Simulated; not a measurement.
The first iterations of a band of C₃H₄O₂ (9 atoms, charge 0, multiplicity 1).

Level of theory: RKS PBE0-D4/def2-SVP.

```yaml
movable_images: 5
climbing_image: yes
spring: 5.0 eV/Å²
optimiser: quadratic models (default)
start_path: IDPP
force_threshold: 0.05 eV/Å
iteration_limit: 60
end_points: relaxed
```

First end point:

```xyz
9
Properties=species:S:1:pos:R:3
C 0.499 -0.607 -1.167
C 0.591 -0.737 0.156
O -0.009 0.007 1.143
C -0.831 1.041 0.912
O -1.166 1.472 -0.150
H -0.105 0.156 -1.653
H 1.065 -1.312 -1.778
H 1.203 -1.509 0.627
H -1.158 1.443 1.893
```

Last end point:

```xyz
9
Properties=species:S:1:pos:R:3
C 0.695 -0.493 -1.087
C 0.387 -0.848 0.159
O -0.650 -0.347 0.890
C -0.922 0.979 0.854
O -1.915 1.437 1.316
H 0.109 0.233 -1.655
H 1.552 -0.956 -1.578
H 0.938 -1.613 0.714
H -0.104 1.561 0.370
```

| iteration | highest image above the first end (eV) | largest band force component (eV/Å) |
| --- | --- | --- |
| 1 | 0.469 | 0.871 |
| 2 | 0.567 | 1.877 |
| 3 | 0.430 | 0.607 |

Problem. Does the band converge within its limit, and where does its top end?

Solution. It converged. It ended after 9 iterations with the highest image 0.410 eV above the first end. A vibrational analysis at the climbing image gives one clearly imaginary mode, 231i cm⁻¹: a first-order saddle point.

Time of the run: 2.8 min on 1 thread of Arm Neoverse V1, with other jobs on the host, peak memory 0.17 GiB.
